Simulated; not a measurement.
# SiNC, quartet: the ladder up to RCCSDT(Q)

Geometry: a point of a stretch scan, not a stationary point.

```yaml
atoms:
  - { symbol: C, position_ang: [0.0000, 0.0000, -2.6867] }
  - { symbol: N, position_ang: [0.0000, 0.0000, -1.5056] }
  - { symbol: Si, position_ang: [0.0000, 0.0000, 4.1924] }
```

Basis cc-pVDZ. Only valence electrons are correlated (noble-gas cores frozen), which leaves 13 electrons in 39 orbitals. Prefix R: restricted or restricted open-shell reference; prefix U: unrestricted. Active spaces: pair = (5e, 5o) about the gap; valence = (11e, 11o, short of the full valence) chosen from the atoms' valence shells.

Full CI isn't at hand for all of this; RCCSDT(Q) serves as the reference, and is uncertain by about the last step of the cluster series. The frozen core follows each run's orbitals, which can shift R against U totals by a few meV.

Unrestricted rows (U) aren't spin-pure: their determinants' ⟨S²⟩ exceeds S(S+1) by up to 0.45, so they mix in states of higher spin. For open shells CISD is restricted-active-space CI with the open shells as a complete middle space.

- UHF ⟨S²⟩: 4.198
- T1 diagnostic (RCCSD): 0.0488
- largest doubles amplitude (RCCSD): 0.107
- T1 diagnostic (UCCSD): 0.0778

| level | E − E(RCCSDT(Q)) (mEh) | share of correlation (%) | wall time |
| --- | --- | --- | --- |
| RHF | 368.40 | 0.00 | – |
| UHF | 346.72 | 5.88 | – |
| RMP2 | 48.03 | 86.96 | – |
| UMP2 | 80.91 | 78.04 | – |
| CISD | 59.16 | 83.94 | 11 s |
| RCCSD | 18.40 | 95.01 | – |
| UCCSD | 18.34 | 95.02 | – |
| RCCSD(T) | 3.12 | 99.15 | 8.5 s |
| UCCSD(T) | 4.77 | 98.70 | 12 s |
| BCCD(T) | 3.00 | 99.19 | 5.5 s |
| RCCSDT | 1.71 | 99.54 | – |
| UCCSDT | 1.72 | 99.53 | – |
| UCCSDT(Q) | -0.41 | 100.11 | 34 s |
| CASSCF (pair space) | 333.80 | 9.39 | – |
| NEVPT2 (pair space) | 50.87 | 86.19 | 5.5 s |
| MRCISD (pair space) | 52.57 | 85.73 | – |
| MRCISD+Q (pair space) | 11.64 | 96.84 | 6 s |
| CASSCF (valence space) | 213.24 | 42.12 | – |
| NEVPT2 (valence space) | 49.27 | 86.63 | 13 s |

The correlation energy at RCCSDT(Q), counted from RHF, is -10.025 eV. That run took 33 s on 1 thread of Intel Xeon 6975P-C, shared host.

Times hold each run's SCF and search for its determinant on a shared host, so for small cases they say little of a method's own cost; they ran on 1 thread of Intel Xeon 6975P-C.

Natural occupations of CASSCF (valence space) about the gap: 1.922 1.922 1.011 1.000 1.000 0.080 0.080 0.040 0.017; effectively unpaired electrons, Σ n²(2−n)², 3.11.
